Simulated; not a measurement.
## Nudged elastic band run: C2H5NOS

Input:

```yaml
crystal:
  periodic: [false, false, false]
  atoms:
    - { symbol: "N", position_ang: [-1.27979, 0.006856, 0.350731] }
    - { symbol: C, position_ang: [0.068325, -0.356049, -0.012029] }
    - { symbol: S, position_ang: [1.16743, -0.467183, 1.482954] }
    - { symbol: C, position_ang: [0.77439, 0.602849, -0.971049] }
    - { symbol: O, position_ang: [0.251215, 1.613271, -1.380965] }
    - { symbol: H, position_ang: [-1.286152, 0.975539, 0.669333] }
    - { symbol: H, position_ang: [-1.865097, -0.018107, -0.484904] }
    - { symbol: H, position_ang: [0.061609, -1.346922, -0.485307] }
    - { symbol: H, position_ang: [0.389172, -1.372156, 2.110678] }
    - { symbol: H, position_ang: [1.801999, 0.310803, -1.276441] }
basis:
  gaussian: { orbitals: "6-31G*" }
hamiltonian:
  xc: b3lyp
  dispersion: d4
neb:
  order_check: false
  images: 5
  f_tol: 0.05
  max_iterations: 60
  optimiser: lbfgs
  climbing: true
  final_atoms:
    - { symbol: "N", position_ang: [-1.26015857, -0.10289982, 0.24974596] }
    - { symbol: C, position_ang: [0.15692144, -0.36783801, 0.02176482] }
    - { symbol: S, position_ang: [1.114118, -0.28917506, 1.58899744] }
    - { symbol: C, position_ang: [0.76843077, 0.62895436, -0.95783025] }
    - { symbol: O, position_ang: [1.70362944, 1.35875037, -0.7313576] }
    - { symbol: H, position_ang: [-1.39488009, 0.85184184, 0.5779615] }
    - { symbol: H, position_ang: [-1.79995958, -0.22931016, -0.60592564] }
    - { symbol: H, position_ang: [0.23921699, -1.37047773, -0.4171968] }
    - { symbol: H, position_ang: [0.33422944, -1.20203877, 2.2056232] }
    - { symbol: H, position_ang: [0.22155316, 0.67109396, -1.92878162] }
  initial_path:
    images:
      - { positions_ang: [[-1.27979, 0.006856, 0.350731], [0.068325, -0.356049, -0.012029], [1.16743, -0.467183, 1.482954], [0.77439, 0.602849, -0.971049], [0.251215, 1.613271, -1.380965], [-1.286152, 0.975539, 0.669333], [-1.865097, -0.018107, -0.484904], [0.061609, -1.346922, -0.485307], [0.389172, -1.372156, 2.110678], [1.801999, 0.310803, -1.276441]] }
      - { positions_ang: [[-1.25960123, -0.04980563, 0.3291045], [0.08865365, -0.38075203, -0.0111875], [1.12220878, -0.42579736, 1.4944032], [0.77908931, 0.59661307, -0.98326632], [0.37231261, 1.6828574, -1.19660939], [-1.29101319, 0.92394893, 0.67686199], [-1.81392491, -0.00601196, -0.53226497], [0.127547, -1.36814684, -0.47028775], [0.34018995, -1.29151618, 2.15952894], [1.61763903, 0.26751161, -1.46328171]] }
      - { positions_ang: [[-1.23941245, -0.10646725, 0.307478], [0.10898231, -0.40545507, -0.01034601], [1.07698757, -0.38441172, 1.50585241], [0.78378862, 0.59037714, -0.99548363], [0.49341022, 1.75244379, -1.01225377], [-1.29587439, 0.87235886, 0.68439098], [-1.76275282, 0.00608308, -0.57962594], [0.19348501, -1.38937168, -0.45526851], [0.29120789, -1.21087636, 2.20837989], [1.43327906, 0.22422022, -1.65012241]] }
      - { positions_ang: [[-1.21922368, -0.16312888, 0.2858515], [0.12931096, -0.4301581, -0.00950451], [1.03176635, -0.34302608, 1.51730161], [0.78848792, 0.58414121, -1.00770095], [0.61450783, 1.82203019, -0.82789816], [-1.30073558, 0.82076879, 0.69191997], [-1.71158074, 0.01817811, -0.62698691], [0.25942301, -1.41059653, -0.44024926], [0.24222584, -1.13023654, 2.25723083], [1.24891908, 0.18092883, -1.83696312]] }
      - { positions_ang: [[-1.23286864, -0.14305252, 0.27381632], [0.13851445, -0.40938474, 0.0009186], [1.0592169, -0.32507574, 1.54120022], [0.78180221, 0.59907893, -0.99107738], [0.97754837, 1.66760358, -0.79571797], [-1.33211708, 0.83112647, 0.65393381], [-1.74104035, -0.06431798, -0.61996649], [0.25268767, -1.39722359, -0.43256511], [0.27289371, -1.15417062, 2.24002829], [0.90646377, 0.34431721, -1.86756928]] }
      - { positions_ang: [[-1.24651361, -0.12297617, 0.26178114], [0.14771794, -0.38861137, 0.01134171], [1.08666745, -0.3071254, 1.56509883], [0.77511649, 0.61401664, -0.97445382], [1.3405889, 1.51317698, -0.76353779], [-1.36349859, 0.84148416, 0.61594765], [-1.77049997, -0.14681407, -0.61294606], [0.24595233, -1.38385066, -0.42488096], [0.30356158, -1.17810469, 2.22282574], [0.56400847, 0.50770559, -1.89817545]] }
      - { positions_ang: [[-1.26015857, -0.10289982, 0.24974596], [0.15692144, -0.36783801, 0.02176482], [1.114118, -0.28917506, 1.58899744], [0.76843077, 0.62895436, -0.95783025], [1.70362944, 1.35875037, -0.7313576], [-1.39488009, 0.85184184, 0.5779615], [-1.79995958, -0.22931016, -0.60592564], [0.23921699, -1.37047773, -0.4171968], [0.33422944, -1.20203877, 2.2056232], [0.22155316, 0.67109396, -1.92878162]] }
```

Run as:

```bash
$ dft run input.yaml --threads 1 --pin off --max-ram 2048MiB --backend cpu --events-out ev --progress --plain --runs-dir out
```

Output, in part (warnings, iteration lines, the closing report on the highest movable image, with atoms numbered from 0):

```
NEB end point (image 0): max|allowed force component| = 1.003e-2 eV/Å (the criterion of neb.relax_end_points is 1.000e-2)
NEB end point (image 6): max|allowed force component| = 1.064e-2 eV/Å (the criterion of neb.relax_end_points is 1.000e-2)
NEB iter   1: max|band force component| = 1.523e1 eV/Å  barrier→ = 1.8630 eV  barrier← = 1.7864 eV  Δτ_max = 0.2000 Å  (191 SCF iters)
NEB iter   2: max|band force component| = 1.047e1 eV/Å  barrier→ = 1.7381 eV  barrier← = 1.6615 eV  Δτ_max = 0.0695 Å  (164 SCF iters)
NEB iter   3: max|band force component| = 6.548e0 eV/Å  barrier→ = 0.6364 eV  barrier← = 0.5598 eV  Δτ_max = 0.1228 Å  (155 SCF iters)
NEB iter   4: max|band force component| = 1.152e1 eV/Å  barrier→ = 0.8557 eV  barrier← = 0.7791 eV  Δτ_max = 0.0723 Å  (157 SCF iters)
NEB iter   5: max|band force component| = 2.232e0 eV/Å  barrier→ = 0.2508 eV  barrier← = 0.1742 eV  Δτ_max = 0.0135 Å  (140 SCF iters)
NEB iter   6: max|band force component| = 8.644e-1 eV/Å  barrier→ = 0.2274 eV  barrier← = 0.1508 eV  Δτ_max = 0.0249 Å  (137 SCF iters)
NEB iter   7: max|band force component| = 1.486e0 eV/Å  barrier→ = 0.1798 eV  barrier← = 0.1032 eV  Δτ_max = 0.0274 Å  (154 SCF iters)
NEB iter   8: max|band force component| = 2.121e0 eV/Å  barrier→ = 0.1704 eV  barrier← = 0.0938 eV  Δτ_max = 0.0364 Å  (138 SCF iters)
NEB iter   9: max|band force component| = 2.788e0 eV/Å  barrier→ = 0.1757 eV  barrier← = 0.0991 eV  Δτ_max = 0.0192 Å  (138 SCF iters)
NEB iter  10: max|band force component| = 3.539e-1 eV/Å  barrier→ = 0.1628 eV  barrier← = 0.0862 eV  CI = image 4  Δτ_max = 0.0056 Å  (126 SCF iters)
NEB iter  11: max|band force component| = 3.138e-1 eV/Å  barrier→ = 0.1595 eV  barrier← = 0.0829 eV  CI = image 4  Δτ_max = 0.0418 Å  (124 SCF iters)
NEB iter  12: max|band force component| = 2.785e0 eV/Å  barrier→ = 0.1964 eV  barrier← = 0.1198 eV  CI = image 4  Δτ_max = 0.0417 Å  (158 SCF iters)
NEB iter  13: max|band force component| = 3.396e0 eV/Å  barrier→ = 0.2458 eV  barrier← = 0.1692 eV  CI = image 4  Δτ_max = 0.0228 Å  (140 SCF iters)
NEB iter  14: max|band force component| = 4.519e-1 eV/Å  barrier→ = 0.1563 eV  barrier← = 0.0797 eV  CI = image 4  Δτ_max = 0.0036 Å  (138 SCF iters)
NEB iter  15: max|band force component| = 1.502e-1 eV/Å  barrier→ = 0.1545 eV  barrier← = 0.0779 eV  CI = image 4  Δτ_max = 0.0024 Å  (109 SCF iters)
NEB iter  16: max|band force component| = 2.917e-1 eV/Å  barrier→ = 0.1540 eV  barrier← = 0.0774 eV  CI = image 4  Δτ_max = 0.0042 Å  (114 SCF iters)
NEB iter  17: max|band force component| = 3.274e-1 eV/Å  barrier→ = 0.1538 eV  barrier← = 0.0772 eV  CI = image 4  Δτ_max = 0.0051 Å  (121 SCF iters)
NEB iter  18: max|band force component| = 5.085e-1 eV/Å  barrier→ = 0.1541 eV  barrier← = 0.0775 eV  CI = image 4  Δτ_max = 0.0076 Å  (120 SCF iters)
NEB iter  19: max|band force component| = 6.711e-1 eV/Å  barrier→ = 0.1554 eV  barrier← = 0.0788 eV  CI = image 4  Δτ_max = 0.0103 Å  (118 SCF iters)
NEB iter  20: max|band force component| = 9.782e-1 eV/Å  barrier→ = 0.1577 eV  barrier← = 0.0811 eV  CI = image 4  Δτ_max = 0.0056 Å  (123 SCF iters)
NEB iter  21: max|band force component| = 9.888e-2 eV/Å  barrier→ = 0.1522 eV  barrier← = 0.0756 eV  CI = image 4  Δτ_max = 0.0008 Å  (111 SCF iters)
NEB iter  22: max|band force component| = 9.764e-2 eV/Å  barrier→ = 0.1521 eV  barrier← = 0.0755 eV  CI = image 4  Δτ_max = 0.0343 Å  (102 SCF iters)
NEB iter  23: max|band force component| = 5.037e-1 eV/Å  barrier→ = 0.1512 eV  barrier← = 0.0746 eV  CI = image 4  Δτ_max = 0.0074 Å  (155 SCF iters)
NEB iter  24: max|band force component| = 6.181e-1 eV/Å  barrier→ = 0.1518 eV  barrier← = 0.0752 eV  CI = image 4  Δτ_max = 0.0095 Å  (121 SCF iters)
NEB iter  25: max|band force component| = 9.209e-1 eV/Å  barrier→ = 0.1541 eV  barrier← = 0.0775 eV  CI = image 4  Δτ_max = 0.0052 Å  (118 SCF iters)
NEB iter  26: max|band force component| = 1.215e-1 eV/Å  barrier→ = 0.1489 eV  barrier← = 0.0723 eV  CI = image 4  Δτ_max = 0.0007 Å  (113 SCF iters)
NEB iter  27: max|band force component| = 7.832e-2 eV/Å  barrier→ = 0.1487 eV  barrier← = 0.0721 eV  CI = image 4  Δτ_max = 0.0066 Å  (106 SCF iters)
NEB iter  28: max|band force component| = 2.920e-1 eV/Å  barrier→ = 0.1483 eV  barrier← = 0.0717 eV  CI = image 4  Δτ_max = 0.0043 Å  (126 SCF iters)
NEB iter  29: max|band force component| = 3.797e-1 eV/Å  barrier→ = 0.1487 eV  barrier← = 0.0721 eV  CI = image 4  Δτ_max = 0.0058 Å  (114 SCF iters)
NEB iter  30: max|band force component| = 5.567e-1 eV/Å  barrier→ = 0.1494 eV  barrier← = 0.0728 eV  CI = image 4  Δτ_max = 0.0031 Å  (114 SCF iters)
NEB iter  31: max|band force component| = 6.248e-2 eV/Å  barrier→ = 0.1476 eV  barrier← = 0.0710 eV  CI = image 4  Δτ_max = 0.0006 Å  (105 SCF iters)
NEB iter  32: max|band force component| = 6.217e-2 eV/Å  barrier→ = 0.1475 eV  barrier← = 0.0709 eV  CI = image 4  Δτ_max = 0.0150 Å  (100 SCF iters)
NEB iter  33: max|band force component| = 5.396e-1 eV/Å  barrier→ = 0.1476 eV  barrier← = 0.0710 eV  CI = image 4  Δτ_max = 0.0081 Å  (136 SCF iters)
NEB iter  34: max|band force component| = 7.191e-1 eV/Å  barrier→ = 0.1490 eV  barrier← = 0.0724 eV  CI = image 4  Δτ_max = 0.0044 Å  (114 SCF iters)
NEB iter  35: max|band force component| = 5.264e-2 eV/Å  barrier→ = 0.1458 eV  barrier← = 0.0692 eV  CI = image 4  Δτ_max = 0.0004 Å  (113 SCF iters)
NEB iter  36: max|band force component| = 5.223e-2 eV/Å  barrier→ = 0.1458 eV  barrier← = 0.0692 eV  CI = image 4  Δτ_max = 0.0203 Å  (103 SCF iters)
NEB iter  37: max|band force component| = 3.415e-1 eV/Å  barrier→ = 0.1451 eV  barrier← = 0.0685 eV  CI = image 4  Δτ_max = 0.0054 Å  (146 SCF iters)
NEB iter  38: max|band force component| = 4.891e-1 eV/Å  barrier→ = 0.1450 eV  barrier← = 0.0684 eV  CI = image 4  Δτ_max = 0.0071 Å  (115 SCF iters)
NEB iter  39: max|band force component| = 5.755e-1 eV/Å  barrier→ = 0.1458 eV  barrier← = 0.0692 eV  CI = image 4  Δτ_max = 0.0034 Å  (114 SCF iters)
NEB iter  40: max|band force component| = 9.930e-2 eV/Å  barrier→ = 0.1436 eV  barrier← = 0.0670 eV  CI = image 4  Δτ_max = 0.0008 Å  (105 SCF iters)
NEB iter  41: max|band force component| = 4.790e-2 eV/Å  barrier→ = 0.1434 eV  barrier← = 0.0668 eV  CI = image 4  Δτ_max = 0.0000 Å  (248 SCF iters)
Total energy: -16527.17093517 eV, -607.3623293487 hartree
Atom 0 at    -1.262486    -0.090367     0.259568 Å, force    -0.000081     0.022908    -0.007778 eV/Å
Atom 1 at     0.145825    -0.384308     0.009589 Å, force    -0.007674     0.000429     0.019529 eV/Å
Atom 2 at     1.093036    -0.306507     1.589930 Å, force    -0.015554     0.009512    -0.017890 eV/Å
Atom 3 at     0.772813     0.616184    -0.970522 Å, force     0.015971    -0.029497     0.030961 eV/Å
Atom 4 at     0.998684     1.771220    -0.691856 Å, force     0.009582    -0.023048    -0.028943 eV/Å
Atom 5 at    -1.337763     0.860411     0.619838 Å, force    -0.014268     0.027586    -0.026755 eV/Å
Atom 6 at    -1.795504    -0.134744    -0.610265 Å, force    -0.015517    -0.033172     0.007301 eV/Å
Atom 7 at     0.217158    -1.391894    -0.412836 Å, force    -0.005410     0.015279     0.006185 eV/Å
Atom 8 at     0.310560    -1.215453     2.210172 Å, force     0.035118    -0.027917    -0.014818 eV/Å
Atom 9 at     0.940778     0.224360    -2.000617 Å, force    -0.002167     0.037920     0.032209 eV/Å
Dipole moment:    -0.360041    -0.389887    -0.349741 e Å
```

The forces met the threshold. The order of the stationary point at the top wasn't checked.

Final band (atoms are numbered from 1 in the order of the input):

```json
{"image": "0", "path coordinate (Å)": "0.00", "energy (kJ/mol)": "0.0", "dihedral S3–C2–C4–H10 (°)": "58"}
{"image": "1", "path coordinate (Å)": "0.42", "energy (kJ/mol)": "2.1", "dihedral S3–C2–C4–H10 (°)": "77"}
{"image": "2", "path coordinate (Å)": "0.84", "energy (kJ/mol)": "7.2", "dihedral S3–C2–C4–H10 (°)": "96"}
{"image": "3", "path coordinate (Å)": "1.26", "energy (kJ/mol)": "12.2", "dihedral S3–C2–C4–H10 (°)": "115"}
{"image": "4", "path coordinate (Å)": "1.67", "energy (kJ/mol)": "13.8", "dihedral S3–C2–C4–H10 (°)": "134"}
{"image": "5", "path coordinate (Å)": "2.26", "energy (kJ/mol)": "10.1", "dihedral S3–C2–C4–H10 (°)": "160"}
{"image": "6", "path coordinate (Å)": "2.84", "energy (kJ/mol)": "7.4", "dihedral S3–C2–C4–H10 (°)": "-178"}
```

Run time: 15 min on 1 thread of Arm Neoverse V1, with other jobs on the host, peak memory 0.19 GiB.
